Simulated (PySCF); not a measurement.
Gas-phase reaction: O + C₄H₈ (1-butene) → C₃H₄ (propyne) + CH₃OH

Computed with PySCF (xtb for GFN2) and rigid-rotor harmonic-oscillator thermochemistry at 1 bar. 'Table' is the NASA 1993 thermochemical table (part measured, part estimated). S°(298 K) at PBE0/def2-TZVP differs from the NASA 1993 table for C₄H₈ (1-butene) (-15 J/mol/K); whether the harmonic model or the table's entry is off was not settled. † marks an energy on the PBE0/def2-TZVP geometry and frequencies; other levels use their own. MP2 freezes the core. Open shells (unrestricted): O (multiplicity 3, electronic degeneracy 9); the rest are closed-shell singlets. GFN2 has no spin-polarisation term. Spin-orbit splitting is ignored; it lowers the true energy and changes the entropy of O. MP2 isn't extrapolated to the basis-set limit; its ΔH°(298 K) is -239.8 kJ in def2-SVP and -281.2 kJ in def2-TZVPP. The harmonic model lacks anharmonicity and excited electronic states, which grow with temperature; levels with a mode under 35 cm⁻¹ are left out. Internal rotation in C₄H₈ (1-butene), CH₃OH is treated as a harmonic vibration of one conformer, which makes the entropy rough.

ΔH° and ΔS° at 298 K: table -265 kJ, 19 J/K; BLYP/def2-TZVP† -292 kJ, 30 J/K; GFN2-xTB -626 kJ, 29 J/K; M06-2X/def2-TZVP† -266 kJ, 30 J/K; MP2/def2-SVP† -240 kJ, 30 J/K.

With the heat capacities included, give log10 K at 1000, 1200, 1400, 1600, 2000 K for each.


```json
[
 {"T (K)": "1000", "table": "14.7", "BLYP/def2-TZVP†": "16.7", "GFN2-xTB": "34.1", "M06-2X/def2-TZVP†": "15.4", "MP2/def2-SVP†": "14.0"},
 {"T (K)": "1200", "table": "12.3", "BLYP/def2-TZVP†": "14.1", "GFN2-xTB": "28.6", "M06-2X/def2-TZVP†": "13.0", "MP2/def2-SVP†": "11.9"},
 {"T (K)": "1400", "table": "10.6", "BLYP/def2-TZVP†": "12.3", "GFN2-xTB": "24.7", "M06-2X/def2-TZVP†": "11.3", "MP2/def2-SVP†": "10.3"},
 {"T (K)": "1600", "table": "9.3", "BLYP/def2-TZVP†": "10.8", "GFN2-xTB": "21.7", "M06-2X/def2-TZVP†": "10.0", "MP2/def2-SVP†": "9.1"},
 {"T (K)": "2000", "table": "7.5", "BLYP/def2-TZVP†": "8.8", "GFN2-xTB": "17.5", "M06-2X/def2-TZVP†": "8.2", "MP2/def2-SVP†": "7.5"}
]
```
Ten kJ in ΔG° is worth 0.52 decades in K at 1000 K and 0.26 at 2000 K. Holding ΔH° and ΔS° at their 298 K values would give 7.9 (table), 9.2 (BLYP/def2-TZVP†), 17.9 (GFN2-xTB) at 2000 K.
